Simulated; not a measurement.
For zinc-blende MgS (metastable phase), PBE (PAW) gives:

```
Quantity                   Value
------------------  ------------
lattice constant a       5.697 Å
cohesive energy     3.71 eV/atom
```

### Question
What does r²SCAN (plane waves, PAW) give for the same quantities?

### Answer

- lattice constant a: 5.662 Å (decreases by 0.6 %)
- cohesive energy: 3.98 eV/atom (grows by 0.27 eV/atom)

Changes are worked out from the printed values.

Unless a cell is named, each level is at its own relaxed cell (PBE 23.12, r²SCAN 22.69 Å³/atom).

The program's density-functional and Hartree–Fock values are scalar-relativistic unless marked +SOC, with PAW data made under PBE.

The program is a quantum-chemistry and plane-wave code.
